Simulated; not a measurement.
**Loss of C2H4: C2H4O2S → SO2 + C2H4**

Species: C2H4O2S `O=S1(=O)CC1`, singlet; SO2 (sulfur dioxide) `O=S=O`, singlet; C2H4 (ethylene) `C=C`, singlet. This is a balance of energies; it says nothing on the path, which may need atoms to shift.

Shapes, held fixed at every level: PBE0-D4/def2-TZVP. Programs: an electronic-structure code. The zero-point and thermal change to 298 K, harmonic and unscaled (PBE0-D4/def2-TZVP), is -8.7 kJ/mol.

```tsv
level	kind	ΔH(298 K) (kJ/mol)	less CCSD(T)/CBS estimate
r2SCAN-D4/def2-TZVPP	meta-GGA	-51.3	+34.4
B3LYP-D4/def2-TZVPP	global hybrid	-92.2	-6.5
wB97M-V/def2-TZVPP	range-separated hybrid	-77.8	+7.9
B2PLYP/def2-TZVPP	double hybrid	-100.7	-15.0
CCSD/def2-SVP	coupled cluster or CI	-151.1	-65.4
CCSD(T)/def2-TZVPP	coupled cluster or CI	-92.1	-6.4
CCSD(T)/CBS estimate	coupled cluster or CI	-85.7	0.0
```

The highest level, CCSD(T)/CBS estimate, gives ΔH(298 K) = -85.7 kJ/mol; the levels span -151.1 to -51.3. The column of differences is taken from that level and isn't an error. No measured value is set beside it here. The CBS estimate extrapolates MP2 from def2-TZVPP and def2-QZVPP and adds CCSD(T) − MP2 in the triple-zeta set, cores frozen.

Cost: 21 of the runs behind this (inputs of 3 to 9 atoms) took 0.35 to 52 s of wall time each (median 3.5 s), on 2 threads of AMD EPYC 7R13, plus one NVIDIA H100 GPU for 2 of the runs. The hosts and some GPUs were shared, and the program was a development build.
